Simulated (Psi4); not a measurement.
**MP2/cc-pwCVTZ (density fitting, density fitting for correlation, sweep point 2) run of [SiH3]+ (SMILES [SiH3+])**

What is the vertical ionisation energy of [SiH3]+ at MP2/cc-pwCVTZ (density fitting, density fitting for correlation, sweep point 2)? 

The results are computed with Psi4 1.11.

## Step 1: The system as given

[SiH3]+ has 4 atoms, charge +1, and is taken as a singlet. As SMILES, `[SiH3+]`. Geometry: relaxed at PBE0-D4/def2-TZVP.

Bond lengths: Si1–H2 1.472 Å, Si1–H3 1.472 Å, Si1–H4 1.472 Å. Angles: H2–Si1–H3 120.0°, H2–Si1–H4 120.0°, H3–Si1–H4 120.0°.

## Step 2: A single-point energy at MP2/cc-pwCVTZ (density fitting, density fitting for correlation, sweep point 2)

File input.dat:

```
memory 1600 mb

molecule {
  1 1
  Si     0.000000     0.000000     0.000000
  H      0.686900     0.675400     1.113000
  H     -0.118400    -1.467200    -0.009900
  H     -0.568500     0.791700    -1.103100
  symmetry c1
}

set puream true
set scf_type df
set num_frozen_docc 1

result = energy("mp2/cc-pwCVTZ")
print_variables()
```

Run with:

```sh
$ psi4 -n 1 input.dat output.dat
```

output.dat:

```text
[...]
  Running in c1 symmetry.
[...]
  Nuclear repulsion =   15.721450087033412
[...]
  Multiplicity = 1
[...]
  Nalpha       = 8
  Nbeta        = 8
[...]
    Number of basis functions: 101
[...]
   @DF-RHF iter   1:  -290.32950943716537   -2.17322e-01   2.07160e-03 ADIIS/DIIS
[...]
   @DF-RHF iter   8:  -290.36446050747890   -4.43379e-11   6.22985e-09 DIIS
[...]
    Orbital Energies [Eh]
    ---------------------
    Doubly Occupied:
       1A    -69.119509     2A     -6.463248     3A     -4.569562
       4A     -4.566377     5A     -4.566377     6A     -0.987050
       7A     -0.774910     8A     -0.774900
[...]
  @DF-RHF Final Energy:  -290.36446050747890
   => Energetics <=
    Nuclear Repulsion Energy =             15.7214500870334124
    One-Electron Energy =                -428.5279534648648792
    Two-Electron Energy =                 122.4420428703525801
    Total Energy =                       -290.3644605074788956
[...]
 Multipole Moments:
 ------------------------------------------------------------------------------------
     Multipole            Electronic (a.u.)      Nuclear  (a.u.)        Total (a.u.)
 ------------------------------------------------------------------------------------
 L = 1.  Multiply by 2.5417464519 to convert [e a0] to [Debye]
 Dipole X            :         -0.0000023            0.0000000           -0.0000023
 Dipole Y            :          0.0001278           -0.0000845            0.0000432
 Dipole Z            :         -0.0000052           -0.0000000           -0.0000052
 Magnitude           :                                                    0.0000436
[...]
```

Wall time 2 s (1 thread of AMD EPYC 9R14 (Zen 4), shared host); peak memory 0.29 GiB.

## Step 3: Doublet [SiH3]2+, same level

File job.in:

```
memory 1.6 GB

molecule {
  2 2
  Si     0.000000     0.000000     0.000000
  H      0.686900     0.675400     1.113000
  H     -0.118400    -1.467200    -0.009900
  H     -0.568500     0.791700    -1.103100
  symmetry c1
}

set reference uhf
set puream true
set scf_type df
set num_frozen_docc 1
set maxiter 150

energy('mp2/cc-pwCVTZ')
print_variables()
```

Run with:

```sh
$ psi4 -i job.in -o job.out -n 1
```

job.out:

```text
[...]
  Running in c1 symmetry.
[...]
  Nuclear repulsion =   15.721450087033412
[...]
  Multiplicity = 2
[...]
  Nalpha       = 8
  Nbeta        = 7
[...]
    Number of basis functions: 101
[...]
   @DF-UHF iter   1:  -289.52854587625177    5.83642e-01   2.98475e-03 DIIS/ADIIS
[...]
   @DF-UHF iter  16:  -289.62595588197058    3.01281e-09   8.74123e-09 DIIS
[...]
   @S^2 Observed:                7.759020705E-01
[...]
    Orbital Energies [Eh]
    ---------------------
    Alpha Occupied:
       1A    -69.479642     2A     -6.819813     3A     -4.931260
       4A     -4.923099     5A     -4.919154     6A     -1.387487
       7A     -1.184744     8A     -1.084332
    Alpha Virtual:
       9A     -0.525087    10A     -0.393942    11A     -0.353366
      12A     -0.329393    13A     -0.240250    14A     -0.220827
      15A     -0.190108    16A     -0.170247    17A     -0.140736
      18A     -0.095555    19A     -0.022834    20A     -0.019003
      21A      0.000111    22A      0.023228    23A      0.157113
      24A      0.189177    25A      0.251499    26A      0.335965
[...]
  @DF-UHF Final Energy:  -289.62595588197058
   => Energetics <=
    Nuclear Repulsion Energy =             15.7214500870334124
    One-Electron Energy =                -422.6315860544995076
    Two-Electron Energy =                 117.2841800854954784
    Total Energy =                       -289.6259558819706399
  UHF NO Occupations:
  HONO-2 :    6  A 1.9958977
  HONO-1 :    7  A 1.9911060
[...]
 Multipole Moments:
 ------------------------------------------------------------------------------------
     Multipole            Electronic (a.u.)      Nuclear  (a.u.)        Total (a.u.)
 ------------------------------------------------------------------------------------
 L = 1.  Multiply by 2.5417464519 to convert [e a0] to [Debye]
 Dipole X            :         -0.0547427            0.0000000           -0.0547427
 Dipole Y            :         -0.6783051           -0.0000845           -0.6783896
 Dipole Z            :         -0.0045717           -0.0000000           -0.0045717
 Magnitude           :                                                    0.6806101
[...]
```

It took 2.1 s on 1 thread of AMD EPYC 9R14 (Zen 4), shared host; peak memory 0.29 GiB.

## Step 4: Summary of results

Level: MP2/cc-pwCVTZ (density fitting, density fitting for correlation, sweep point 2), 1 core orbital frozen.

| quantity | value |
| --- | --- |
| singlet [SiH3]+: total energy | -290.72044 Eh |
| singlet [SiH3]+: HOMO energy (Hartree–Fock orbitals) | -21.09 eV |
| singlet [SiH3]+: LUMO energy (Hartree–Fock orbitals) | -6.64 eV |
| singlet [SiH3]+: HOMO–LUMO gap (Hartree–Fock orbitals) | 14.45 eV |
| singlet [SiH3]+: correlation energy (1 core orbital frozen) | -356.0 mEh |
| doublet [SiH3]2+: total energy | -289.95374 Eh |
| doublet [SiH3]2+: HOMO energy (Hartree–Fock orbitals) (highest over α and β) | -28.16 eV |
| doublet [SiH3]2+: LUMO energy (Hartree–Fock orbitals) (lowest over α and β) | -19.19 eV |
| doublet [SiH3]2+: correlation energy (1 core orbital frozen) | -327.8 mEh |
| doublet [SiH3]2+: ⟨S²⟩ of the reference determinant | 0.776 |
| vertical ionisation energy (to the doublet dication) | 20.863 eV |

The vertical ionisation energy comes to 20.86 eV (2013 kJ/mol).
